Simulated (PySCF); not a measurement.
A species of formula C3H3NO has this rotational fingerprint, computed with CAM-B3LYP/def2-SVPD in PySCF (dipole) on a GFN2-xTB geometry, gas phase:

* Rotational constants: A = 10298, B = 9827, C = 5028 MHz
* Dipole components: |μa| = 1.34 D, |μb| = 0.80 D, |μc| = 0.00 D
* Inertial defect: 0.00 u·Å²
* κ: 0.82

Question: Which structure is it? (One computed conformer of each.)
A. `C(C(=O)C)#N`
B. `c1ncco1`

Answer: B. It is c1cocn1, an asymmetric top, point group Cs. The candidates at the same level (rigid rotor, commonest isotopes):

```json
{"SMILES": "c1cocn1", "A (MHz)": "10298", "B (MHz)": "9827", "C (MHz)": "5028", "μa (D)": "1.34", "μb (D)": "0.80", "μc (D)": "0.00", "Δ (u·Å²)": "0.00", "point group": "Cs", "rotor": "asymmetric top"}
{"SMILES": "CC(=O)C#N", "A (MHz)": "10124", "B (MHz)": "4291", "C (MHz)": "3071", "μa (D)": "2.15", "μb (D)": "2.63", "μc (D)": "0.00", "Δ (u·Å²)": "-3.12", "point group": "Cs", "rotor": "asymmetric top"}
```

`CC(=O)C#N` has B 56 % too low. In the right answer the mirror of this Cs structure is the ab plane, so μc vanishes by symmetry. No structure here is proved a minimum.

Of two timed runs behind this (TDDFT CAM-B3LYP/def2-SVPD; inputs of 8 atoms), the shorter took 7.2 s of wall time and the longer 7.6 s, on one thread (processor not recorded).
